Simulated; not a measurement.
# CH4N2S2: rigid torsion scan in Python

Aim: a rigid torsion scan, for CH4N2S2, run from a script. SMILES: NC1(N)SS1.

Computed with an electronic-structure code, driven from Python. Level of theory: CAM-B3LYP/cc-pVDZ.

### Step 1. The structure

Bond lengths: N1–C2 1.428 Å, C2–N3 1.416 Å, C2–S4 1.715 Å, C2–S5 1.698 Å, S4–S5 2.119 Å, N1–H6 1.056 Å, N1–H7 1.053 Å, N3–H8 1.085 Å, N3–H9 1.057 Å. Angles: N1–C2–N3 109.8°, N1–C2–S4 114.4°, N1–C2–S5 119.3°, N3–C2–S4 117.0°, N3–C2–S5 116.4°, S4–C2–S5 76.8°, C2–N1–H6 107.4°, C2–N1–H7 107.2°, H6–N1–H7 98.8°, C2–N3–H8 105.2°, C2–N3–H9 109.6°, H8–N3–H9 102.2°, C2–S4–S5 51.3°, C2–S5–S4 52.0°.

The script holds or builds the structure itself.

### Step 2. Script

File torsion_ch4n2s2.py:

```python
import dft
from ase import Atoms

BASIS = "cc-pVDZ"
FUNCTIONAL = "CAM-B3LYP"
FMAX = 0.02

atoms = Atoms(["N", "C", "N", "S", "S", "H", "H", "H", "H"], positions=[
    [0.5117, 0.9659, 0.2944],
    [-0.136, -0.1512, -0.3142],
    [-0.0585, -1.276, 0.5422],
    [0.2746, -0.3956, -1.9608],
    [-1.6119, 0.0819, -1.1218],
    [0.7322, 1.659, -0.4716],
    [-0.2294, 1.5169, 0.8007],
    [1.0022, -1.4366, 0.7059],
    [-0.3965, -1.0105, 1.508],
])

first = dft.Crystal.molecule_from_ase(atoms).calculation()
first = first.basis(gaussian=BASIS).functional(FUNCTIONAL)
first = first.relax(force_tolerance=FMAX, max_steps=80)
atoms.positions = first.run(threads=1, pin="off").report["positions_ang"]

start = atoms.get_dihedral(2, 1, 0, 5)
energies = {}
for turn in range(0, 360, 30):
    turned = atoms.copy()
    turned.set_dihedral(2, 1, 0, 5, start + turn, indices=[0, 5, 6])
    base = (
        dft.Crystal.molecule_from_ase(turned).calculation()
        .basis(gaussian=BASIS)
        .functional(FUNCTIONAL)
    )
    energies[round((start + turn) % 360)] = base.run(threads=1, pin="off").report["free_energy_ev"]
floor = min(energies.values())
print("dihedral N2-C1-N0-H5 (deg)   E - E(min) (kJ/mol)")
for angle, e in sorted(energies.items()):
    print(f"{angle:8d} {96.485332 * (e - floor):14.3f}  " + "#" * int(30 * (e - floor) / max(max(energies.values()) - floor, 1e-9)))
```

### Step 3. The calls as engine input

The engine receives this input (first run):

```yaml
crystal:
  periodic: [false, false, false]
  atoms:
    - { symbol: "N", position_ang: [0.5117, 0.9659, 0.2944] }
    - { symbol: C, position_ang: [-0.136, -0.1512, -0.3142] }
    - { symbol: "N", position_ang: [-0.0585, -1.276, 0.5422] }
    - { symbol: S, position_ang: [0.2746, -0.3956, -1.9608] }
    - { symbol: S, position_ang: [-1.6119, 0.0819, -1.1218] }
    - { symbol: H, position_ang: [0.7322, 1.659, -0.4716] }
    - { symbol: H, position_ang: [-0.2294, 1.5169, 0.8007] }
    - { symbol: H, position_ang: [1.0022, -1.4366, 0.7059] }
    - { symbol: H, position_ang: [-0.3965, -1.0105, 1.508] }
basis:
  gaussian:
    orbitals: cc-pVDZ
hamiltonian:
  xc: cam_b3lyp
relax:
  f_tol: 0.02
  max_steps: 80
```

### Step 4. The run

Launch:

```console
$ python torsion_ch4n2s2.py
```

Standard output:

```text
dihedral N2-C1-N0-H5 (deg)   E - E(min) (kJ/mol)
       3         14.024  ##################
      33          3.446  ####
      63          1.864  ##
      93         10.459  ##############
     123         14.691  ###################
     153          6.296  ########
     183          0.000
     213          6.404  ########
     243         17.491  #######################
     273         22.343  #############################
     303         22.406  ##############################
     333         21.109  ############################
```

It took 3.6 min on 1 thread of Arm Neoverse V1, shared host; peak memory 0.34 GiB.

### Step 5. The relaxation of run 0, step by step

Relaxation path:

```csv
step,E - E(step 1) (eV),largest force component (eV/Å)
1,0.0000,3.6246
2,-0.4601,2.1721
3,-0.6152,0.4970
4,-0.6275,0.9028
5,-0.6854,0.3708
6,-0.6940,0.1248
7,-0.7073,0.2226
8,-0.7220,0.4153
9,-0.7274,0.4545
10,-0.7346,0.3009
11,-0.7577,0.2373
12,-0.7421,1.0372
13,-0.7692,0.1685
14,-0.7789,0.0704
15,-0.7773,0.6994
16,-0.7845,0.0559
17,-0.7875,0.1713
18,-0.7896,0.0051
19,-0.7899,0.0202
20,-0.7896,0.0936
21,-0.7899,0.0065
```

Step 1 is the start. Steps 12, 15, 20 were tried and not accepted.

Before: Bond lengths: N1–C2 1.428 Å, C2–N3 1.416 Å, C2–S4 1.715 Å, C2–S5 1.698 Å, S4–S5 2.119 Å, N1–H6 1.056 Å, N1–H7 1.053 Å, N3–H8 1.085 Å, N3–H9 1.057 Å. Angles: N1–C2–N3 109.8°, N1–C2–S4 114.4°, N1–C2–S5 119.3°, N3–C2–S4 117.0°, N3–C2–S5 116.4°, S4–C2–S5 76.8°, C2–N1–H6 107.4°, C2–N1–H7 107.2°, H6–N1–H7 98.8°, C2–N3–H8 105.2°, C2–N3–H9 109.6°, H8–N3–H9 102.2°, C2–S4–S5 51.3°, C2–S5–S4 52.0°.

After: Bond lengths: N1–C2 1.405 Å, C2–N3 1.405 Å, C2–S4 1.785 Å, C2–S5 1.964 Å, S4–S5 2.134 Å, N1–H6 1.017 Å, N1–H7 1.020 Å, N3–H8 1.020 Å, N3–H9 1.017 Å. Angles: N1–C2–N3 112.9°, N1–C2–S4 117.0°, N1–C2–S5 117.2°, N3–C2–S4 117.0°, N3–C2–S5 117.2°, S4–C2–S5 69.2°, C2–N1–H6 110.9°, C2–N1–H7 111.7°, H6–N1–H7 108.8°, C2–N3–H8 111.7°, C2–N3–H9 110.9°, H8–N3–H9 108.8°, C2–S4–S5 59.4°, C2–S5–S4 51.4°.

Run 0 is this relaxation; the runs after it count from 1.

### Step 6. The runs side by side

The 12 runs, in the order started:

| run | turn (°) | energy from run 1 (eV) | SCF cycles | CPU time (s) |
| --- | --- | --- | --- | --- |
| 1 | 0 | 0.0000 | 19 | 5.5 |
| 2 | 30 | 0.0664 | 20 | 6 |
| 3 | 60 | 0.1813 | 20 | 5.6 |
| 4 | 90 | 0.2316 | 20 | 5.6 |
| 5 | 120 | 0.2322 | 20 | 5.6 |
| 6 | 150 | 0.2188 | 20 | 5.6 |
| 7 | 180 | 0.1453 | 20 | 5.6 |
| 8 | 210 | 0.0357 | 20 | 5.7 |
| 9 | 240 | 0.0193 | 20 | 5.6 |
| 10 | 270 | 0.1084 | 20 | 5.5 |
| 11 | 300 | 0.1523 | 20 | 5.2 |
| 12 | 330 | 0.0653 | 20 | 5.6 |

### Step 7. Summary of results

| quantity | value |
| --- | --- |
| runs compared | 12 |
| range of energy | 0.232 eV |
| lowest point, turn (°) | 0 |

What this shows: The lowest point lies at a turn of 0°, the highest 0.232 eV (22.4 kJ/mol) above it at 120°. The grid can miss the true lowest and highest points, and the rest of the molecule is held rigid. Run 0: After 17 moves the largest shift is 1.430 Å, of atom 8 (H). So large a move can change the bonding: the results belong to the relaxed structure. The scan is rigid and the energies are electronic, in a modest basis. With rigid groups the curve can differ much from the relaxed path, the start wasn't checked as a minimum of this torsion, and equivalent turns needn't return to the same energy.
